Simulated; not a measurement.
Results of r²SCAN (plane waves, PAW) for fcc Pd.

A relaxed, unreconstructed slab of the (211) face has 24 atoms, two equal faces of 18.727 Å² each and an energy of -167653.6484 eV. A bulk cell of 6 atoms with the same orientation and in-plane k mesh has -41914.4397 eV. Energies are extrapolated to zero smearing.

Settings: plane-wave cutoff 500 eV, 8×20×1 k mesh (along the axes of the cell as run), Fermi–Dirac smearing 0.1 eV, scalar-relativistic PAW data made under PBE.

Worked out: γ = (E_slab − N E_bulk per atom)/2A = [-167653.6484 − 24 × (-41914.4397/6)]/(2 × 18.727) = 0.1097 eV/Å². With 16.022 J/m² per eV/Å² this is 1.76 J/m², or 2.06 eV per surface cell and face.

The program is a code for electronic structure.
